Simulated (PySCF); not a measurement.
Constitutional and geometric isomers with formula C3H6O. Isolated molecules, 0 K electronic values unless said otherwise. One relaxed conformer stands for each flexible species; it need not be the lowest. Strings in code marks are SMILES. All members: neutral, multiplicity 1. Level: PBE-D3(BJ)/def2-TZVP // B3LYP-D3(BJ)/def2-TZVP (PySCF). Delta-SCF ions had no search for a lower state.  The removal energy is E(N − 1 electrons) − E(N electrons) at the parent's geometry; ε(HOMO) is measured against the vacuum level.

| species | −ε(HOMO) (eV) | vertical ionisation energy (Delta-SCF) (eV) |
|---|---|---|
| `C/C=C/O` (C–C–O–H torsion 180°) | 5.11 | 8.50 |
| `C=COC` (C–C–O–C torsion 0°) | 5.51 | 8.93 |
| `C1COC1` | 5.55 | 9.28 |
| `CC(C)=O` | 5.60 | withheld |
| `OC1CC1` (H–O–C–C torsion 37°) | 5.63 | 9.27 |
| `C[C@@H]1CO1` | 6.08 | 10.02 |

**Question.** Fit vertical ionisation energy (Delta-SCF) = a + b·x to the 5 complete rows by least squares, with x = −ε(HOMO) in eV. Give a, b and the rms residual, and predict the withheld value.

**Answer.** Means of the 5 rows: x̄ = 5.576, ȳ = 9.2 eV. Σ(x − x̄)² = 0.47912 and Σ(x − x̄)(y − ȳ) = 0.759, so b = 1.584 and a = ȳ − b·x̄ = 0.368 eV. The rms residual is 0.094 eV. At x = 5.6 the line gives 9.24 eV. The run for `CC(C)=O` gave 9.44 eV, so the line is off by 0.20 eV, more than twice the rms residual.

Codes: PySCF.
